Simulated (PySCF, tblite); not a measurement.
# C₄H₆: changes of charge

Aim: compute the changes of charge of C₄H₆ (`C=C=CC`).

Computed with tblite 0.8.0 and PySCF 2.14.0 and routines of our own; the level stands in each step. Atoms count from 0.

### Step 1. The system as given

10 atoms, charge 0, multiplicity 1; geometry from: start built from the parent or by distance geometry.

### Step 2. Relaxing the molecule with GFN2-xTB

What the job is given:

```
{"job": {"kind": "relax", "xc": "GFN2-xTB", "basis": "xTB"}, "charge": 0, "multiplicity": 1}
C      2.014100     0.283300    -0.051800
C      0.789800    -0.202200    -0.207800
C     -0.387200    -0.700300    -0.308600
C     -1.495300     0.164700     0.209800
H      2.513000     0.035100     0.856700
H      2.330500     0.906800    -0.858100
H     -0.504900    -1.624900    -0.795000
H     -2.361100     0.080300    -0.438200
H     -1.696900    -0.147600     1.268400
H     -1.184300     1.214100     0.279600
```

Launch:

```sh
$ OMP_NUM_THREADS=1 python redox_run.py task.json out
```

This one command runs all jobs of the session in turn.

The program printed:

```text
step      E/eV     max force
  0    -313.79674    2.995
  1    -313.81410    5.365
  2    -313.93012    1.087
  3    -313.95902    0.603
  4    -314.00900    0.720
  5    -314.05095    0.626
  6    -314.05800    0.248
  7    -314.06226    0.185
  8    -314.06496    0.213
  9    -314.06725    0.144
 10    -314.06875    0.129
 11    -314.07040    0.183
 12    -314.07224    0.232
 13    -314.07437    0.182
 14    -314.07654    0.136
 15    -314.07856    0.133
 16    -314.08042    0.169
 17    -314.08220    0.152
 18    -314.08408    0.136
 19    -314.08640    0.141
 20    -314.08916    0.194
 21    -314.09175    0.186
 22    -314.09338    0.084
 23    -314.09408    0.066
 24    -314.09451    0.072
 25    -314.09486    0.071
 26    -314.09504    0.034
 27    -314.09513    0.032
 28    -314.09524    0.040
 29    -314.09546    0.075
 30    -314.09587    0.106
 31    -314.09654    0.110
 32    -314.09740    0.093
 33    -314.09826    0.094
 34    -314.09910    0.093
 35    -314.10004    0.129
 36    -314.10099    0.110
 37    -314.10161    0.071
 38    -314.10197    0.059
 39    -314.10230    0.077
 40    -314.10266    0.083
 41    -314.10308    0.063
 42    -314.10347    0.057
 43    -314.10376    0.052
 44    -314.10412    0.061
 45    -314.10475    0.073
 46    -314.10521    0.048
 47    -314.10543    0.038
 48    -314.10556    0.028
 49    -314.10567    0.043
 50    -314.10579    0.036
 51    -314.10591    0.025
 52    -314.10595    0.021
 53    -314.10599    0.016
 54    -314.10602    0.015
 55    -314.10604    0.010
 56    -314.10605    0.009
```

Along the way: (not every step is listed)

```
step  energy from step 0 (eV)  largest force (eV/Å)
   0                   0.0000                2.9953
   1                  -0.0174                5.3654
   2                  -0.1334                1.0868
   3                  -0.1623                0.6027
   4                  -0.2123                0.7199
   5                  -0.2542                0.6263
   6                  -0.2613                0.2484
   7                  -0.2655                0.1847
   8                  -0.2682                0.2132
  12                  -0.2755                0.2324
  16                  -0.2837                0.1694
  20                  -0.2924                0.1941
  24                  -0.2978                0.0716
  28                  -0.2985                0.0395
  32                  -0.3007                0.0929
  36                  -0.3043                0.1102
  40                  -0.3059                0.0835
  44                  -0.3074                0.0607
  48                  -0.3088                0.0285
  51                  -0.3092                0.0255
  52                  -0.3092                0.0214
  53                  -0.3093                0.0159
  54                  -0.3093                0.0152
  55                  -0.3093                0.0100
  56                  -0.3093                0.0088
```

Close pairs (by a distance rule), those that changed most:

```
 bond  before (Å)  after (Å)  change (Å)
C3–H8       1.122      1.090      -0.032
C2–H6       1.051      1.083      +0.032
C0–C1       1.326      1.295      -0.032
C1–C2       1.282      1.297      +0.014
C0–H4       1.066      1.079      +0.013
C0–H5       1.067      1.079      +0.012
C3–H9       1.097      1.087      -0.010
C3–H7       1.085      1.090      +0.005
```

The final coordinates are the input of the step that follows.

### Step 3. Infrared spectrum with GFN2-xTB

What the job is given:

```
{"job": {"kind": "ir", "xc": "GFN2-xTB", "basis": "xTB"}, "charge": 0, "multiplicity": 1}
C      2.064007     0.286056    -0.132502
C      0.855398    -0.176336    -0.167833
C     -0.359432    -0.628398    -0.195802
C     -1.565474     0.155108     0.229536
H      2.693936     0.165493     0.735067
H      2.500874     0.805187    -0.971374
H     -0.549160    -1.635460    -0.546959
H     -2.264664     0.245070    -0.601794
H     -2.076225    -0.357620     1.044380
H     -1.281494     1.150209     0.562226
```

The program printed:

```text
mode    cm-1     km/mol
  1     146.8      0.52
  2     185.9      0.65
  3     302.9      1.32
  4     513.4      4.60
  5     523.8      1.53
  6     850.4     33.48
  7     856.4     11.38
  8     925.5     12.38
  9     968.9      0.03
 10    1041.0      2.71
 11    1074.2      3.49
 12    1170.8      1.19
 13    1328.1      9.59
 14    1395.7      0.78
 15    1447.1     10.82
 16    1480.8      3.80
 17    1491.5      1.15
 18    2101.0     87.19
 19    2995.5     33.91
 20    3009.1     38.65
 21    3024.6     20.75
 22    3048.2     42.85
 23    3068.1     24.82
 24    3072.2     24.76
ZPE 215.460  H(298)-E 231.681  G(298)-E 144.181 kJ/mol  S 293.48 J/(mol K)
```

Which atoms move in the most intense modes:

```
cm⁻¹  km/mol                      atoms
 850    33.5  H5 39 %, H4 37 %, C0 21 %
2101    87.2  C1 67 %, C2 17 %, C0 15 %
2996    33.9           H7 51 %, H8 41 %
3009    38.6           H8 53 %, H7 42 %
3025    20.8                    H6 86 %
3048    42.9                    H9 87 %
3068    24.8           H5 49 %, H4 46 %
3072    24.8           H4 47 %, H5 43 %
```

### Step 4. Relaxing the molecule at PBE0-D3(BJ)/def2-SVP

The job, as its differences from that of step 3:

```diff
@@ -1,2 +1,2 @@
-{"job": {"kind": "ir", "xc": "GFN2-xTB", "basis": "xTB"}, "charge": 0, "multiplicity": 1}
+{"job": {"xc": "PBE0", "basis": "def2-SVP", "d3": "d3bj", "grid": 1, "kind": "geom"}, "charge": 0, "multiplicity": 1}
 C      2.064007     0.286056    -0.132502
```

The program printed:

```text
step   0  E = -155.66698773  max force = 0.016547
step   1  E = -155.66849152  max force = 0.002625
step   2  E = -155.66850509  max force = 0.000190
optimisation converged
```

Wall time 5.6 s (1 thread of Arm Neoverse V1, shared host).

Step by step:

```
step  energy from step 0 (eV)  largest force component (eV/Å)
   0                   0.0000                          0.8509
   1                  -0.0409                          0.1350
   2                  -0.0413                          0.0098
```

Close pairs (by a distance rule), those that changed most:

```
 bond  before (Å)  after (Å)  change (Å)
C0–H4       1.079      1.096      +0.017
C0–H5       1.079      1.096      +0.017
C2–H6       1.083      1.099      +0.015
C0–C1       1.295      1.309      +0.014
C1–C2       1.297      1.311      +0.014
C3–H8       1.090      1.102      +0.013
C3–H7       1.090      1.102      +0.012
C3–H9       1.087      1.099      +0.012
```

The next job starts from the end point, and lists it.

```
                         at the end point                 value
  point group (found at 0.08 Å tolerance)                    Cs
rotational constants (GHz, main isotopes)  34.609, 4.167, 3.912
                        dipole moment (D)                  0.44
```

### Step 5. Harmonic vibrations (C4H6): PBE0-D3(BJ)/def2-SVP

What the job is given:

```
{"job": {"xc": "PBE0", "basis": "def2-SVP", "d3": "d3bj", "grid": 2, "kind": "hessian"}, "charge": 0, "multiplicity": 1}
C      2.090957     0.285342    -0.138391
C      0.863904    -0.168774    -0.166111
C     -0.366326    -0.619739    -0.191787
C     -1.580575     0.151195     0.233330
H      2.725127     0.158878     0.746186
H      2.525476     0.806347    -0.998835
H     -0.523599    -1.645033    -0.553883
H     -2.297109     0.244274    -0.599224
H     -2.106075    -0.365734     1.053050
H     -1.315989     1.161038     0.575555
```

The program printed:

```text
coarse grid: 8064 points
cycle   1  E = -155.6215369082  dE =  2.798e-01  |g| = 2.719e-01  |ddm| = 3.249e+00
cycle   2  E = -155.6260355294  dE = -4.499e-03  |g| = 2.513e-01  |ddm| = 5.642e-01
cycle   3  E = -155.6439150322  dE = -1.788e-02  |g| = 1.908e-02  |ddm| = 2.828e-01
cycle   4  E = -155.6439305728  dE = -1.554e-05  |g| = 1.705e-02  |ddm| = 3.188e-02
cycle   5  E = -155.6440059873  dE = -7.541e-05  |g| = 4.036e-03  |ddm| = 1.805e-02
cycle   6  E = -155.6440103105  dE = -4.323e-06  |g| = 8.927e-04  |ddm| = 4.442e-03
final grid: 77064 points
cycle   7  E = -155.6685231274  dE = -1.324e-05  |g| = 5.300e-03  |ddm| = 1.875e-02
cycle   8  E = -155.6685234384  dE = -3.111e-07  |g| = 5.278e-03  |ddm| = 1.028e-02
cycle   9  E = -155.6685309970  dE = -7.559e-06  |g| = 2.699e-04  |ddm| = 5.069e-03
cycle  10  E = -155.6685310147  dE = -1.765e-08  |g| = 8.756e-05  |ddm| = 3.509e-04
cycle  11  E = -155.6685310164  dE = -1.666e-09  |g| = 4.257e-05  |ddm| = 1.235e-04
cycle  12  E = -155.6685310168  dE = -4.841e-10  |g| = 8.659e-06  |ddm| = 4.627e-05
cycle  13  E = -155.6685310169  dE = -1.933e-11  |g| = 6.531e-07  |ddm| = 9.425e-06
converged SCF energy = -155.6685310169

mode    cm-1
  1     169.5
  2     210.0
  3     341.6
  4     540.7
  5     574.3
  6     869.1
  7     891.9
  8     893.1
  9     996.5
 10    1043.0
 11    1083.8
 12    1155.5
 13    1340.2
 14    1387.5
 15    1446.7
 16    1452.7
 17    1491.2
 18    2101.2
 19    3049.1
 20    3128.3
 21    3142.2
 22    3149.2
 23    3173.4
 24    3232.9
ZPE 220.494  H(298)-E 236.234  G(298)-E 149.743 kJ/mol  S 290.09 J/(mol K)
```

Run time: 65 s. Hardware: 1 thread of Arm Neoverse V1, shared host; peak memory 1.3 GiB.

Zero-point energy 220.49 kJ/mol (xTB gave 215.46).

### Step 6. Single point (C₄H₆): wB97X-D3(BJ)/ma-def2-TZVP

Geometry: PBE0-D3(BJ)/def2-SVP.

The job, as its differences from that of step 5:

```diff
@@ -1,2 +1,2 @@
-{"job": {"xc": "PBE0", "basis": "def2-SVP", "d3": "d3bj", "grid": 2, "kind": "hessian"}, "charge": 0, "multiplicity": 1}
+{"job": {"kind": "sp", "xc": "wB97X", "basis": "ma-def2-TZVP", "d3": "d3bj", "grid": 2}, "charge": 0, "multiplicity": 1}
 C      2.090957     0.285342    -0.138391
```

The program printed:

```text
coarse grid: 8064 points
cycle   1  E = -156.1073883419  dE =  4.462e-01  |g| = 1.921e-01  |ddm| = 2.355e+00
cycle   2  E = -156.1191711072  dE = -1.178e-02  |g| = 7.516e-02  |ddm| = 4.185e-01
cycle   3  E = -156.1205699651  dE = -1.399e-03  |g| = 3.581e-02  |ddm| = 1.358e-01
cycle   4  E = -156.1209050646  dE = -3.351e-04  |g| = 1.036e-02  |ddm| = 4.918e-02
cycle   5  E = -156.1209327602  dE = -2.770e-05  |g| = 2.612e-03  |ddm| = 1.381e-02
cycle   6  E = -156.1209352524  dE = -2.492e-06  |g| = 4.906e-04  |ddm| = 6.128e-03
final grid: 77064 points
cycle   7  E = -156.1084164966  dE = -2.686e-05  |g| = 1.980e-03  |ddm| = 7.500e-02
cycle   8  E = -156.1084171553  dE = -6.587e-07  |g| = 1.125e-03  |ddm| = 4.222e-03
cycle   9  E = -156.1084174361  dE = -2.808e-07  |g| = 1.932e-04  |ddm| = 9.784e-04
cycle  10  E = -156.1084174451  dE = -8.993e-09  |g| = 9.522e-05  |ddm| = 3.401e-04
converged SCF energy = -156.1084174451
```

Run time: 4.4 s. Hardware: 1 thread of Arm Neoverse V1, shared host; peak memory 0.6 GiB.

### Step 7. Single point (C4H6+ (doublet)): wB97X-D3(BJ)/ma-def2-TZVP

Geometry: PBE0-D3(BJ)/def2-SVP, that of another charge or spin state.

The job, as its differences from that of step 6:

```diff
@@ -1,2 +1,2 @@
-{"job": {"kind": "sp", "xc": "wB97X", "basis": "ma-def2-TZVP", "d3": "d3bj", "grid": 2}, "charge": 0, "multiplicity": 1}
+{"job": {"kind": "sp", "xc": "wB97X", "basis": "ma-def2-TZVP", "d3": "d3bj", "grid": 2}, "charge": 1, "multiplicity": 2}
 C      2.090957     0.285342    -0.138391
```

The program printed:

```text
final grid: 77064 points
cycle   1  E = -155.7605570332  dE = -1.430e-10  |g| = 6.569e-06  |ddm| = 2.235e-05
converged SCF energy = -155.7605570332
```

It took 26 s on 1 thread of Arm Neoverse V1, shared host; peak memory 0.66 GiB.

### Step 8. Relaxing the molecule with GFN2-xTB

This step treats C4H6+ (doublet), labelled `[CH2][C+]=CC` (the label fixes atoms and charge, not where charge and spin sit).

What the job is given:

```
{"job": {"kind": "relax", "xc": "GFN2-xTB", "basis": "xTB"}, "charge": 1, "multiplicity": 2}
C      2.107200     0.279200    -0.143700
C      0.853200    -0.160100    -0.189100
C     -0.348900    -0.627400    -0.188600
C     -1.583100     0.165800     0.212700
H      2.721900     0.155000     0.757500
H      2.514500     0.804600    -1.007600
H     -0.523200    -1.639200    -0.564900
H     -2.285700     0.253300    -0.594200
H     -2.097100    -0.372600     1.051800
H     -1.325300     1.158400     0.580900
```

The program printed:

```text
step      E/eV     max force
  0    -300.22816    6.306
  1    -300.11979   10.461
  2    -300.51679    1.621
  3    -300.54489    0.535
  4    -300.56208    0.301
  5    -300.57454    0.469
  6    -300.57887    0.192
  7    -300.58070    0.119
  8    -300.58203    0.117
  9    -300.58258    0.082
 10    -300.58285    0.056
 11    -300.58307    0.055
 12    -300.58323    0.056
 13    -300.58330    0.025
 14    -300.58333    0.021
 15    -300.58336    0.021
 16    -300.58338    0.026
 17    -300.58340    0.015
 18    -300.58341    0.009
 19    -300.58845    1.226
 20    -300.59885    1.650
 21    -300.61679    0.286
 22    -300.61991    0.163
 23    -300.62116    0.154
 24    -300.62216    0.099
 25    -300.62302    0.101
 26    -300.62403    0.120
 27    -300.62526    0.152
 28    -300.62679    0.131
 29    -300.62853    0.126
 30    -300.63043    0.125
 31    -300.63236    0.147
 32    -300.63399    0.118
 33    -300.63500    0.075
 34    -300.63549    0.056
 35    -300.63577    0.052
 36    -300.63600    0.040
 37    -300.63616    0.029
 38    -300.63624    0.025
 39    -300.63630    0.027
 40    -300.63636    0.029
 41    -300.63643    0.023
 42    -300.63646    0.011
 43    -300.63648    0.011
 44    -300.63650    0.014
 45    -300.63652    0.013
 46    -300.63653    0.010
 47    -300.63654    0.013
 48    -300.63655    0.017
 49    -300.63657    0.020
 50    -300.63660    0.017
 51    -300.63663    0.012
 52    -300.63664    0.010
```

The steps of the relaxation: (not every step is listed) (the energy doesn't fall at every step)

```
step  energy from step 0 (eV)  largest force (eV/Å)
   0                   0.0000                6.3056
   1                   0.1084               10.4612
   2                  -0.2886                1.6208
   3                  -0.3167                0.5349
   4                  -0.3339                0.3012
   5                  -0.3464                0.4687
   6                  -0.3507                0.1923
   7                  -0.3525                0.1186
   8                  -0.3539                0.1168
  11                  -0.3549                0.0546
  14                  -0.3552                0.0210
  17                  -0.3552                0.0146
  20                  -0.3707                1.6502
  23                  -0.3930                0.1541
  26                  -0.3959                0.1201
  29                  -0.4004                0.1255
  32                  -0.4058                0.1182
  35                  -0.4076                0.0520
  38                  -0.4081                0.0246
  41                  -0.4083                0.0226
  44                  -0.4083                0.0136
  47                  -0.4084                0.0130
  48                  -0.4084                0.0169
  49                  -0.4084                0.0197
  50                  -0.4084                0.0173
  51                  -0.4085                0.0117
  52                  -0.4085                0.0096
```

Distances of close pairs at the start and the end, largest changes first:

```
 bond  before (Å)  after (Å)  change (Å)
C2–C3       1.521      1.458      -0.063
C0–C1       1.329      1.281      -0.049
C1–C2       1.290      1.331      +0.042
C3–H7       1.073      1.098      +0.024
C3–H8       1.122      1.098      -0.024
C0–H4       1.098      1.087      -0.011
C2–H6       1.093      1.090      -0.004
C0–H5       1.090      1.086      -0.004
```

The end geometry stands in the next job.

### Step 9. Vibrational analysis with GFN2-xTB

What the job is given:

```
{"job": {"kind": "ir", "xc": "GFN2-xTB", "basis": "xTB"}, "charge": 1, "multiplicity": 2}
C      2.082994     0.273897    -0.148175
C      0.868589    -0.131012    -0.185378
C     -0.390448    -0.561542    -0.233602
C     -1.562844     0.155011     0.254006
H      2.609454     0.499026     0.775457
H      2.697150     0.424598    -1.031675
H     -0.559540    -1.544810    -0.672022
H     -2.296211     0.233005    -0.559148
H     -2.092178    -0.446616     1.004437
H     -1.328249     1.131040     0.670697
```

The program printed:

```text
mode    cm-1     km/mol
  1     144.7     20.46
  2     182.5      8.99
  3     303.6      7.02
  4     432.8     17.62
  5     495.1      3.05
  6     753.4     18.65
  7     770.5     71.29
  8     837.6     65.89
  9     898.2     36.06
 10     913.6     37.28
 11    1047.3      3.56
 12    1156.2     12.94
 13    1190.3     96.38
 14    1279.9    376.94
 15    1319.3     32.63
 16    1345.0     26.91
 17    1424.9     16.10
 18    1860.2     51.46
 19    2892.3     39.67
 20    2940.1    103.86
 21    2963.3     68.58
 22    2966.5    100.22
 23    2991.5    158.84
 24    3063.8      3.31
ZPE 204.398  H(298)-E 221.206  G(298)-E 131.165 kJ/mol  S 302.00 J/(mol K)
```

The strongest bands and the atoms that carry them (share of the mass-weighted mode):

```
cm⁻¹  km/mol                               atoms
 770    71.3  H5 25 %, H4 22 %, C0 16 %, C1 14 %
 838    65.9           H5 37 %, H4 33 %, C0 21 %
1190    96.4                    H4 39 %, H5 37 %
1280   376.9           H8 37 %, H7 35 %, C3 14 %
2940   103.9                    H8 50 %, H7 44 %
2963    68.6                             H6 88 %
2966   100.2                    H4 48 %, H5 42 %
2992   158.8                    H5 50 %, H4 42 %
```

### Step 10. Relaxing the molecule at PBE0-D3(BJ)/def2-SVP

This step treats C₄H₆+ (doublet), labelled `[CH2][C+]=CC` (the label fixes atoms and charge, not where charge and spin sit).

The job, as its differences from that of step 9:

```diff
@@ -1,2 +1,2 @@
-{"job": {"kind": "ir", "xc": "GFN2-xTB", "basis": "xTB"}, "charge": 1, "multiplicity": 2}
+{"job": {"xc": "PBE0", "basis": "def2-SVP", "d3": "d3bj", "grid": 1, "kind": "geom"}, "charge": 1, "multiplicity": 2}
 C      2.082994     0.273897    -0.148175
```

The program printed:

```text
step   0  E = -155.33682427  max force = 0.021234
step   1  E = -155.33957759  max force = 0.002821
step   2  E = -155.33964610  max force = 0.000590
step   3  E = -155.33965639  max force = 0.000218
optimisation converged
```

Wall time 12 s (1 thread of Arm Neoverse V1, shared host).

The steps of the relaxation:

```
step  energy from step 0 (eV)  largest force component (eV/Å)
   0                   0.0000                          1.0919
   1                  -0.0749                          0.1451
   2                  -0.0768                          0.0303
   3                  -0.0771                          0.0112
```

Distances of close pairs at the start and the end, largest changes first:

```
 bond  before (Å)  after (Å)  change (Å)
C0–C1       1.281      1.307      +0.026
C2–C3       1.458      1.475      +0.017
C0–H5       1.086      1.102      +0.016
C0–H4       1.087      1.102      +0.015
C2–H6       1.090      1.105      +0.015
C3–H7       1.098      1.108      +0.010
C3–H9       1.087      1.096      +0.009
C1–C2       1.331      1.340      +0.009
```

The next job starts from the end point, and lists it.

```
                         at the end point                 value
  point group (found at 0.08 Å tolerance)                    C1
rotational constants (GHz, main isotopes)  35.951, 4.124, 3.847
                                     ⟨S²⟩                 0.760
```

[end of part 1 of 2]
